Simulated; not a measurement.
Input file:

```yaml
crystal:
  periodic: [false, false, false]
  atoms:
    - {symbol: P, position_ang: [0.048719, -0.000113, 0.004732]}
    - {symbol: H, position_ang: [0.163836, -0.016255, -1.521089]}
    - {symbol: H, position_ang: [-0.812407, 1.121293, -0.049034]}
    - {symbol: H, position_ang: [-0.915184, -1.097997, -0.019232]}
    - {symbol: H, position_ang: [0.066638, -0.003580, 1.443947]}
basis:
  gaussian: {orbitals: cc-pVDZ}
magnetization: {spin_polarized: false, initial_magnetization: 1}
correlation: {method: fic_mrcisd_q, electrons: all, active_space: {window: {electrons: 25, orbitals: 14}}}
accuracy: high
```

```sh
$ dft run in.yaml --threads 1 --pin off --events-out ev --progress --plain --max-ram 2393MiB
```

Task: One thing in this input was set wrong on purpose, beside settings that are merely unusual. What is the gravest fault, and what does the program do?

Result: Impossible active window. How the run ends: stopped by an error.
```
866 factors; integrals over basis functions are off by at most 3.9e-9 eV
mean field evaluation 1: about -9331.5753 eV, gradient 9.2e0 eV
mean field evaluation 2: about -9331.5979 eV, gradient 9.2e0 eV
mean field evaluation 4: about -9332.1682 eV, gradient 5.8e-1 eV
mean field evaluation 8: about -9332.1744 eV, gradient 6.5e-2 eV
mean field -9332.17455367 eV, -342.9510892724 hartree, gradient 3.1e-8 eV, S^2 0.750000; 0 other end points of the search recorded, 0 dependent functions left out
reference -9332.17455367 eV, -342.9510892724 hartree; 10, 9 occupied and 28, 29 virtual orbitals, 866 factors
Error: 25 electrons in 14 orbitals form no window around the highest filled level of the reference
```

Cost: a run of the calculation behind this (5 atoms in its input) lasted 0.31 s of wall time on one thread of Arm Neoverse V2. The host was shared, and the program was a development build.
